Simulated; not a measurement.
Input (B3LYP-D3(BJ)/def2-TZVP):

Input:
```yaml
crystal:
  periodic: [false, false, false]
  atoms:
    - {symbol: C, position_ang: [0.00759412, 0.01411558, 0.66739727]}
    - {symbol: C, position_ang: [0.00098013, 0.00141442, -0.66129171]}
    - {symbol: F, position_ang: [0.02892012, 1.11800611, 1.39186396]}
    - {symbol: F, position_ang: [-0.00701324, -1.07366361, 1.41520225]}
    - {symbol: F, position_ang: [0.01573641, 1.09062061, -1.40743564]}
    - {symbol: F, position_ang: [-0.02081844, -1.10084649, -1.38758825]}
basis:
  gaussian:
    orbitals: def2-TZVP
hamiltonian:
  xc: b3lyp
  dispersion: d3bj
relax: {f_tol: 0.002, max_steps: 150}
```

Output:

```
Functional definition: B3LYP
integrals: 0.08 GiB planned
984 factors; their error is unknown
mean field: 0.81 GiB planned
mean field evaluation 1: about -12943.4916 eV, gradient 3.7e1 eV
mean field evaluation 2: about -12943.0842 eV, gradient 4.3e1 eV
mean field evaluation 4: about -12945.2103 eV, gradient 1.2e0 eV
mean field evaluation 8: about -12945.2482 eV, gradient 4.2e-1 eV
mean field evaluation 16: about -12945.2483 eV, gradient 6.8e-5 eV
mean field -12945.24834207 eV, -475.7291019668 hartree, gradient 6.8e-5 eV, S^2 0.000000; 0 other end points of the search recorded, 0 dependent functions left out
the calculation of the forces begins
reference -12945.24850970 eV, -475.7291081270 hartree; 24, 24 occupied and 162, 162 virtual orbitals, 984 factors
relax step   1: F+E_penalty+E_count = -12945.38733458 eV  Δ(F+E_penalty+E_count) = +0.000e0 eV  max|allowed force component| = 2.473e-1 eV/Å  Δτ_max = 0.0000 Å  (27 SCF iters, accepted)
these checks for a lower state are left out or cut short: starts, cluster_reference, orbital_swaps, neighbouring_geometries, increment
integrals: 0.08 GiB planned
984 factors; their error is unknown
mean field: 0.81 GiB planned
mean field -12945.25272985 eV, -475.7292632146 hartree, gradient 7.3e-6 eV, S^2 0.000000; 0 other end points of the search recorded, 0 dependent functions left out
the calculation of the forces begins
reference -12945.25289745 eV, -475.7292693736 hartree; 24, 24 occupied and 162, 162 virtual orbitals, 984 factors
relax step   2: F+E_penalty+E_count = -12945.39196055 eV  Δ(F+E_penalty+E_count) = -4.626e-3 eV  max|allowed force component| = 7.013e-2 eV/Å  Δτ_max = 0.0087 Å  (31 SCF iters, accepted)
these checks for a lower state are left out or cut short: starts, cluster_reference, orbital_swaps, neighbouring_geometries, increment
integrals: 0.08 GiB planned
984 factors; their error is unknown
mean field: 0.81 GiB planned
mean field -12945.25348188 eV, -475.7292908510 hartree, gradient 7.3e-6 eV, S^2 0.000000; 0 other end points of the search recorded, 0 dependent functions left out
the calculation of the forces begins
reference -12945.25364959 eV, -475.7292970143 hartree; 24, 24 occupied and 162, 162 virtual orbitals, 984 factors
relax step   3: F+E_penalty+E_count = -12945.39284493 eV  Δ(F+E_penalty+E_count) = -8.844e-4 eV  max|allowed force component| = 3.622e-2 eV/Å  Δτ_max = 0.0062 Å  (31 SCF iters, accepted)
these checks for a lower state are left out or cut short: starts, cluster_reference, orbital_swaps, neighbouring_geometries, increment
integrals: 0.08 GiB planned
984 factors; their error is unknown
mean field: 0.81 GiB planned
mean field evaluation 32: about -12945.2173 eV, gradient 4.2e-1 eV
mean field -12945.25349532 eV, -475.7292913451 hartree, gradient 7.2e-6 eV, S^2 0.000000; 0 other end points of the search recorded, 0 dependent functions left out
the calculation of the forces begins
reference -12945.25366308 eV, -475.7292975100 hartree; 24, 24 occupied and 162, 162 virtual orbitals, 984 factors
relax step   4: F+E_penalty+E_count = -12945.39286188 eV  Δ(F+E_penalty+E_count) = -1.695e-5 eV  max|allowed force component| = 9.801e-4 eV/Å  Δτ_max = 0.0008 Å  (32 SCF iters, accepted)
integrals: 0.08 GiB planned
984 factors; their error is unknown
mean field: 0.81 GiB planned
mean field -12945.25349532 eV, -475.7292913451 hartree, gradient 7.2e-6 eV, S^2 0.000000; 1 other end points of the search recorded, 0 dependent functions left out
the calculation of the forces begins
reference -12945.25366308 eV, -475.7292975100 hartree; 24, 24 occupied and 162, 162 virtual orbitals, 984 factors
Total energy: -12945.39302963 eV, -475.7344191363 hartree
Atom 0 at     0.007421     0.014693     0.663428 Å, force     0.000039     0.000095    -0.000899 eV/Å
Atom 1 at     0.001035     0.001826    -0.657380 Å, force     0.000052     0.000149     0.000980 eV/Å
Atom 2 at     0.029142     1.122557     1.378833 Å, force    -0.000016    -0.000019     0.000075 eV/Å
Atom 3 at    -0.007263    -1.078980     1.400510 Å, force    -0.000028    -0.000114    -0.000022 eV/Å
Atom 4 at     0.015739     1.095544    -1.394401 Å, force    -0.000027     0.000017    -0.000141 eV/Å
Atom 5 at    -0.020674    -1.105994    -1.372841 Å, force    -0.000019    -0.000129     0.000007 eV/Å
Dipole moment:    -0.000002    -0.000023    -0.000002 e Å
```
